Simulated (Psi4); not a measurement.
# SiH3Cl (chlorosilane): a chain of runs, part 2 of 3

Psi4 1.11. The steps go on from the part before.

## Step 4: The doublet cation: a geometry optimisation at UPBE0/def2-SVPD (density fitting) (run 3)

The input, run.py:

```python
import psi4

psi4.set_memory('1600 MB')
psi4.set_num_threads(1)
psi4.core.set_output_file('clh3si.out', False)

m = psi4.geometry("""
1 2
Si
Cl 1 2.08341
H 1 1.486858 2 108.04352
H 1 1.486858 3 110.86106 2 118.21304
H 1 1.48686 4 110.85984 3 -123.57339
symmetry c1
""")

options = {'basis': 'def2-SVPD', 'reference': 'uks', 'geom_maxiter': 50}
psi4.set_options(options)

energy_value = psi4.optimize('pbe0', molecule=m)
print(f'pbe0 energy: {energy_value:.10f} Eh')
m.save_xyz_file('final.xyz', False)
```

Command:

```sh
python run.py
```

clh3si.out:

```text
gradient() will perform analytic gradient computation.

   => Loading Basis Set <=

    Name: DEF2-SVPD
    Role: ORBITAL
    Keyword: BASIS

         ---------------------------------------------------------
                                   SCF
                              UKS Reference
                        1 Threads,   1525 MiB Core
         ---------------------------------------------------------

  ==> Geometry <==

    Molecular point group: c1
    Full point group: C1

    Geometry (in Angstrom), charge = 1, multiplicity = 2:

       Center              X                  Y                   Z               Mass
    ------------   -----------------  -----------------  -----------------  -----------------
         SI          -0.000000124870     0.000000063438    -1.083262405114    27.976926534650
         CL          -0.000000124870     0.000000063438     1.000147594886    34.968852682000
         H           -0.000000124870     1.413736651132    -1.543800756155     1.007825032230
         H           -1.224324486254    -0.706883627514    -1.543796896496     1.007825032230
         H            1.224332410149    -0.706856985794    -1.543822515463     1.007825032230

  Running in c1 symmetry.

  Rotational constants: A =      2.78968  B =      0.21602  C =      0.21602 [cm^-1]
  Rotational constants: A =  83632.40222  B =   6476.20609  C =   6476.20122 [MHz]
  Nuclear repulsion =   85.320232482090603

  Charge       = 1
  Multiplicity = 2
  Electrons    = 33
  Nalpha       = 17
  Nbeta        = 16

  ==> Algorithm <==

  SCF Algorithm Type is DF.
  DIIS enabled.
  MOM disabled.
  Fractional occupation disabled.
  Guess Type is SAD.
  Energy threshold   = 1.00e-08
  Density threshold  = 1.00e-08
  Integral threshold = 1.00e-12

  ==> Primary Basis <==

  Basis Set: DEF2-SVPD
    Blend: DEF2-SVPD
    Number of shells: 33
    Number of basis functions: 75
    Number of Cartesian functions: 79
    Spherical Harmonics?: true
    Max angular momentum: 2

  ==> DFT Potential <==

   => LibXC <=

    Version 7.1.2

   => Composite Functional: PBE0 <=

    PBE0 Hyb-GGA Exchange-Correlation Functional

    Deriv               =              1
    GGA                 =           TRUE
    Meta                =          FALSE

    Exchange Hybrid     =           TRUE
    MP2 Hybrid          =          FALSE

   => Exchange Functionals <=

    0.7500   Perdew, Burke & Ernzerhof

   => Exact (HF) Exchange <=

    0.2500               HF

   => Correlation Functionals <=

    1.0000   Perdew, Burke & Ernzerhof

   => LibXC Density Thresholds  <==

    XC_HYB_GGA_XC_PBEH:  1.00E-15

   => Molecular Quadrature <=

    Radial Scheme          =       TREUTLER
    Pruning Scheme         =           NONE
    Nuclear Scheme         =       TREUTLER

    Blocking Scheme        =         OCTREE
    BS radius alpha        =              1
    Pruning alpha          =              1
    Radial Points          =             75
    Spherical Points       =            302
    Total Points           =         109252
    Total Blocks           =            879
    Max Points             =            256
    Max Functions          =             75
    Weights Tolerance      =       1.00E-15

   => Loading Basis Set <=

    Name: (DEF2-SVPD AUX)
    Role: JKFIT
    Keyword: DF_BASIS_SCF

  ==> Integral Setup <==

  DFHelper Memory: AOs need 0.015 GiB; user supplied 0.902 GiB.
  SCF_SUBTYPE=INCORE selected. In-core MEM_DF algorithm will be used.
  Using in-core AOs.

  ==> MemDFJK: Density-Fitted J/K Matrices <==

    J tasked:                   Yes
    K tasked:                   Yes
    wK tasked:                   No
    Memory [MiB]:               923
    Algorithm:                 Core
    Schwarz Cutoff:           1E-12
    Mask sparsity (%):       0.1778
    Fitting Condition:        1E-10

   => Auxiliary Basis Set <=

  Basis Set: (DEF2-SVPD AUX)
    Blend: DEF2-UNIVERSAL-JKFIT
    Number of shells: 94
    Number of basis functions: 310
    Number of Cartesian functions: 370
    Spherical Harmonics?: true
    Max angular momentum: 4

  Cached 100.0% of DFT collocation blocks in 0.216 [GiB].

  Minimum eigenvalue in the overlap matrix is 5.3990593069E-04.
  Reciprocal condition number of the overlap matrix is 8.2398938047E-05.
    Using symmetric orthogonalization.

  ==> Pre-Iterations <==

  SCF Guess: Superposition of Atomic Densities via on-the-fly atomic UHF (no occupation information).

   -------------------------
    Irrep   Nso     Nmo
   -------------------------
     A         75      75
   -------------------------
    Total      75      75
   -------------------------

  ==> Iterations <==

                           Total Energy        Delta E     RMS |[F,P]|

   @DF-UKS iter SAD:  -750.75715380706868   -7.50757e+02   0.00000e+00
[... 9 lines left out ...]
   @DF-UKS iter  10:  -750.60186073723639   -3.10780e-07   1.99749e-06 DIIS
[... 9 lines left out ...]
   @DF-UKS iter  20:  -750.60187531891586   -1.31458e-06   2.41191e-06 DIIS
[... 17 lines left out ...]
   @S^2 Observed:                7.573495370E-01
[... 57 lines left out ...]
    VV10 Nonlocal Energy =                  0.0000000000000000
[... 238 lines left out ...]
    Weights Tolerance      =       1.00E-15
[... 49 lines left out ...]
   @DF-UKS iter   8:  -750.60524183947598   -2.59286e-07   1.80863e-06 DIIS
[... 17 lines left out ...]
   @S^2 Expected:                7.500000000E-01
[... 19 lines left out ...]
    Empirical Dispersion Energy =           0.0000000000000000
[... 127 lines left out ...]
	  Convergence Criteria     1.00e-06 *    3.00e-04 *             o    1.20e-03 *             o
[... 98 lines left out ...]
   @DF-UKS iter   7:  -750.60873510494764   -3.79557e-06   5.03952e-06 DIIS
[... 17 lines left out ...]
   @Spin Contamination Metric:   8.243377824E-03
[... 19 lines left out ...]
    DFT Exchange-Correlation Energy =     -37.4711078211820592
[... 126 lines left out ...]
	   Step    Total Energy     Delta E     Max Force     RMS Force      Max Disp      RMS Disp
[... 105 lines left out ...]
   @DF-UKS iter   6:  -750.61113789728438   -8.29669e-06   8.41985e-06 DIIS
[... 17 lines left out ...]
   @Spin Contamination Metric:   7.531687267E-03
[... 19 lines left out ...]
    DFT Exchange-Correlation Energy =     -37.4741093877148828
[... 126 lines left out ...]
	   Step    Total Energy     Delta E     Max Force     RMS Force      Max Disp      RMS Disp
[... 110 lines left out ...]
   @DF-UKS iter   6:  -750.61131848203604   -5.63718e-06   6.62215e-06 DIIS
[... 17 lines left out ...]
   @S^2 Expected:                7.500000000E-01
[... 19 lines left out ...]
    Empirical Dispersion Energy =           0.0000000000000000
[... 127 lines left out ...]
	  Convergence Criteria     1.00e-06 *    3.00e-04 *             o    1.20e-03 *             o
[... 98 lines left out ...]
   @DF-UKS iter   7:  -750.61231908826630   -7.56842e-07   1.85227e-06 DIIS
[... 17 lines left out ...]
   @S   Expected:                5.000000000E-01
[... 19 lines left out ...]
    Total Energy =                       -750.6123192621398630
[... 215 lines left out ...]
                           Total Energy        Delta E     RMS |[F,P]|
[... 10 lines left out ...]
   @DF-UKS iter   9:  -750.61191508613092   -1.21246e-08   2.79626e-07 DIIS
[... 18 lines left out ...]
    Final Occupation by Irrep:
[... 41 lines left out ...]
 Dipole Y            :          0.1517577           -0.1798288           -0.0280711
[... 193 lines left out ...]
   @DF-UKS iter   1:  -750.61263408163938   -1.87512e-02   1.42086e-04 ADIIS/DIIS
[... 9 lines left out ...]
   @DF-UKS iter  11:  -750.61276501237523   -8.17408e-11   1.35419e-08 DIIS
[... 27 lines left out ...]
    Nuclear Repulsion Energy =             85.8317705475692918
[... 74 lines left out ...]
    Weights Tolerance      =       1.00E-15
[... 151 lines left out ...]
   @DF-UKS iter   3:  -750.61283509408861   -1.25314e-05   1.21029e-05 DIIS
[... 17 lines left out ...]
   @Spin Contamination Metric:   6.193828644E-03
[... 19 lines left out ...]
    DFT Exchange-Correlation Energy =     -37.4829702077824365
[... 126 lines left out ...]
	   Step    Total Energy     Delta E     Max Force     RMS Force      Max Disp      RMS Disp
[... 99 lines left out ...]
   @DF-UKS iter   6:  -750.61284834519563   -5.85146e-09   3.25266e-07 DIIS
[... 17 lines left out ...]
   @S   Observed:                5.000000000E-01
[... 42 lines left out ...]
 Dipole X            :         -0.5600184            0.7233527            0.1633343
[... 193 lines left out ...]
   @DF-UKS iter   0:  -750.61250303456097   -7.50613e+02   7.84380e-05
[... 9 lines left out ...]
  Energy and wave function converged.
[... 27 lines left out ...]
    Two-Electron Energy =                 400.5492116935781155
[... 122 lines left out ...]
	Measures of convergence in internal coordinates in au.
[... 103 lines left out ...]
   @DF-UKS iter   5:  -750.61285322185631   -1.91744e-09   1.08826e-07 DIIS
[... 17 lines left out ...]
   @S   Observed:                5.000000000E-01
[... 39 lines left out ...]
    Final Occupation by Irrep:
              A
    DOCC [    16 ]
    SOCC [     1 ]
    NA   [    17 ]
    NB   [    16 ]

  @DF-UKS Final Energy:  -750.61285322229435

   => Energetics <=

    Nuclear Repulsion Energy =             85.9686061007616189
    One-Electron Energy =               -1199.6507155535095990
    Two-Electron Energy =                 400.5526468816692613
    DFT Exchange-Correlation Energy =     -37.4833906512157000
    Empirical Dispersion Energy =           0.0000000000000000
    VV10 Nonlocal Energy =                  0.0000000000000000
    Total Energy =                       -750.6128532222943477

  UHF NO Occupations:
  HONO-2 :   15  A 1.9996553
  HONO-1 :   16  A 1.9973872
  HONO-0 :   17  A 1.0000000
  LUNO+0 :   18  A 0.0026128
  LUNO+1 :   19  A 0.0003447
  LUNO+2 :   20  A 0.0000884
  LUNO+3 :   21  A 0.0000445

Computation Completed

Properties will be evaluated at   0.000000,   0.000000,   0.000000 [a0]

Properties computed using the SCF density matrix

 Multipole Moments:

 ------------------------------------------------------------------------------------
     Multipole            Electronic (a.u.)      Nuclear  (a.u.)        Total (a.u.)
 ------------------------------------------------------------------------------------

 L = 1.  Multiply by 2.5417464519 to convert [e a0] to [Debye]
 Dipole X            :         -0.5663260            0.7335637            0.1672377
 Dipole Y            :          0.1565972           -0.2028409           -0.0462437
 Dipole Z            :          3.4589177           -4.7067036           -1.2477859
 Magnitude           :                                                    1.2597923

 ------------------------------------------------------------------------------------

	total time  =          4 seconds =       0.07 minutes

         ------------------------------------------------------------
                                   SCF GRAD
         ------------------------------------------------------------

  ==> Geometry <==

    Molecular point group: c1
    Full point group: C1

    Geometry (in Angstrom), charge = 1, multiplicity = 2:

       Center              X                  Y                   Z               Mass
    ------------   -----------------  -----------------  -----------------  -----------------
         SI          -0.012340165205     0.003412232895    -1.086709916783    27.976926534650
         CL          -0.012340165205     0.003412232895     0.985655720927    34.968852682000
         H           -0.012340165205     1.364829963595    -1.662448747827     1.007825032230
         H           -0.711765318508    -1.164603936272    -1.662449532384     1.007825032230
         H            1.494835808573    -0.413344030548    -0.707990429618     1.007825032230

  Nuclear repulsion =   85.968606100761619

   => Molecular Quadrature <=

    Radial Scheme          =       TREUTLER
    Pruning Scheme         =           NONE
    Nuclear Scheme         =       TREUTLER

    Blocking Scheme        =         OCTREE
    BS radius alpha        =              1
    Pruning alpha          =              1
    Radial Points          =             75
    Spherical Points       =            302
    Total Points           =         109376
    Total Blocks           =            888
    Max Points             =            256
    Max Functions          =             75
    Weights Tolerance      =       1.00E-15

  -Total Gradient:
     Atom            X                  Y                   Z
    ------   -----------------  -----------------  -----------------
       1        0.000108393907    -0.000029981635    -0.000074801911
       2        0.000009909345    -0.000002729565    -0.000044483041
       3       -0.000083674723     0.000003290644     0.000003576645
       4       -0.000073467685     0.000040163656     0.000003559858
       5        0.000044884027    -0.000012414579     0.000077297073

	total time  =          1 seconds =       0.02 minutes

    			-----------------------------------------

    			 OPTKING 3.0: for geometry optimizations

    			        with contributions from

    			-----------------------------------------

	                            ===> Fragment 1 <==

	 Z (Atomic Numbers)          Masses                          Geom
	      14.000000            27.976927         -0.02331953  0.00644819 -2.05358412
	      17.000000            34.968853         -0.02331953  0.00644819  1.86261937
	       1.000000             1.007825         -0.02331953  2.57915484 -3.14157283
	       1.000000             1.007825         -1.34504152 -2.20078248 -3.14157431
	       1.000000             1.007825          2.82483028 -0.78110701 -1.33790801

	 - Coordinate -           - BOHR/RAD -       - ANG/DEG -
	 R(1,2)           =         3.916203           2.072366
	 R(1,3)           =         2.793303           1.478152
	 R(1,4)           =         2.793303           1.478152
[... 18 lines of this table left out ...]
	 O(5,1,3,4)       =        -0.770846         -44.166235

	        --- Internal Coordinate Step in ANG or DEG, aJ/ANG or AJ/DEG ---
	-------------------------------------------------------------------------------
	           Coordinate      Previous         Force          Change          New
	           ----------      --------        ------          ------        ------
	               R(1,2)       2.07237        0.00031       -0.00034       2.07203
	               R(1,3)       1.47815        0.00001        0.00001       1.47817
	               R(1,4)       1.47815        0.00001        0.00001       1.47817
[... 18 lines of this table left out ...]
	           O(5,1,3,4)     -44.16624       -0.00000       -0.30568     -44.47191
	-------------------------------------------------------------------------------

	                                 ==> Convergence Check <==

	Measures of convergence in internal coordinates in au.

	Criteria marked as inactive (o), active & met (*), and active & unmet ( ).

	----------------------------------------------------------------------------------------------
	   Step    Total Energy     Delta E     Max Force     RMS Force      Max Disp      RMS Disp
	----------------------------------------------------------------------------------------------
	  Convergence Criteria     1.00e-06 *    3.00e-04 *             o    1.20e-03 *             o
	----------------------------------------------------------------------------------------------
	    12    -750.61285322   -7.37e-07 *    6.41e-05 *    3.19e-05 o    5.34e-03      2.23e-03 o  ~
	----------------------------------------------------------------------------------------------

Next Geometry in Ang
	Fragment 1 (Ang)

	   Si  -0.0134848912   0.0037287524  -1.0858108562
	   Cl  -0.0132251498   0.0036566882   0.9862189000
	    H  -0.0110945961   1.3648971701  -1.6621696961
	    H  -0.7107315894  -1.1653014454  -1.6621701967
	    H   1.4945862210  -0.4132747027  -0.7100110567

    Final optimized geometry and variables:
    Molecular point group: c1
    Full point group: C1

    Geometry (in Angstrom), charge = 1, multiplicity = 2:

    SI
    CL            1    2.072366
    H             1    1.478152      2  112.923333
    H             1    1.478152      3  125.174845      2  144.628186
    H             1    1.608942      4  109.284001      3 -132.425243

[set-up sections that repeat, and orbital energies of the middle runs, are left out above]
```

Standard output:

```text
Some dependencies such as QCElemental have not yet finished migration to pydantic v2. If issues are encountered please downgrade pydantic or upgrade QCElemental as appropriate
	Change in internal coordinate of 5.28e-01 exceeds limit of 5.00e-01.
	Skipping Hessian update for step 2.
	Change in internal coordinate of 5.81e-01 exceeds limit of 5.00e-01.
	Skipping Hessian update for step 1.
	Energy ratio indicates iffy step.
	Intrafrag trust radius decreased to   0.25.
	Energy has increased in a minimization.
	Energy ratio indicates iffy step.
	Intrafrag trust radius decreased to  0.188.
	Previous geometry is closer to target in internal coordinates, so using that one.

	Best geometry has RMS(Delta(q)) = 7.96e-07

	Previous geometry is closer to target in internal coordinates, so using that one.

	Best geometry has RMS(Delta(q)) = 2.71e-06

Optimizer: Optimization complete!
pbe0 energy: -750.6128532223 Eh
```

It took 82 s on 1 thread of Intel Xeon Platinum 8375C at 2.90GHz (Ice Lake), shared host; peak memory 0.48 GiB.

Steps, from the record of the run:

| step | energy from the first frame kept (eV) | largest force (eV/Å) |
| --- | --- | --- |
| 0 | 0.0000 | 1.7576 |
| 1 | -0.0916 | 1.1477 |
| 2 | -0.1868 | 0.3984 |
| 3 | -0.2522 | 0.3074 |
| 4 | -0.2570 | 0.6810 |
| 5 | -0.2842 | 0.3005 |
| 6 | -0.2732 | 0.2540 |
| 7 | -0.2963 | 0.1272 |
| 8 | -0.2983 | 0.0795 |
| 9 | -0.2986 | 0.0409 |
| 10 | -0.2987 | 0.0114 |
| 11 | -0.2987 | 0.0069 |

After the run. Bond lengths: Si1–Cl2 2.072 Å, Si1–H3 1.478 Å, Si1–H4 1.478 Å, Si1–H5 1.609 Å. Angles: Cl2–Si1–H3 112.9°, Cl2–Si1–H4 112.9°, Cl2–Si1–H5 76.4°, H3–Si1–H4 125.2°, H3–Si1–H5 109.3°, H4–Si1–H5 109.3°.

## Step 5: The doublet anion: the energy at UPBE0/def2-SVPD (density fitting) (run 4)

The input, job.dat:

```
memory 1600 mb

molecule {
  -1 2
  Si
  Cl 1 R2
  H 1 R3 2 A3
  H 1 R4 3 A4 2 D4
  H 1 R5 4 A5 3 D5

  R2 = 2.08341
  R3 = 1.486858
  A3 = 108.04352
  R4 = 1.486858
  A4 = 110.86106
  D4 = 118.21304
  R5 = 1.48686
  A5 = 110.85984
  D5 = -123.57339
  symmetry c1
}

set {
  basis def2-SVPD
  reference uks
}

energy('pbe0')
```

Command:

```sh
psi4 -n 1 job.dat job.out
```

job.out (excerpt; [...] marks lines left out):

```text
[...]
  Running in c1 symmetry.
[...]
  Nuclear repulsion =   85.320232482090603
[...]
  Multiplicity = 2
[...]
  Nalpha       = 18
  Nbeta        = 17
[...]
    Number of basis functions: 75
[...]
   @DF-UKS iter   1:  -750.87058445834282   -1.13431e-01   4.69551e-03 DIIS/ADIIS
[...]
   @DF-UKS iter  10:  -750.98064330299849   -4.30420e-07   8.28938e-07 DIIS
[...]
   @S^2 Observed:                7.517294871E-01
[...]
  @DF-UKS Final Energy:  -750.98064330299849
   => Energetics <=
    Nuclear Repulsion Energy =             85.3202324820906028
    One-Electron Energy =               -1214.4757502806617140
    Two-Electron Energy =                 416.0641393090154452
    DFT Exchange-Correlation Energy =     -37.8892648134428853
    Empirical Dispersion Energy =           0.0000000000000000
    VV10 Nonlocal Energy =                  0.0000000000000000
    Total Energy =                       -750.9806433029984873
[...]
```

It took 6 s on 1 thread of Intel Xeon Platinum 8375C at 2.90GHz (Ice Lake), shared host; peak memory 0.44 GiB.

(Part 2 of 3 ends here.)
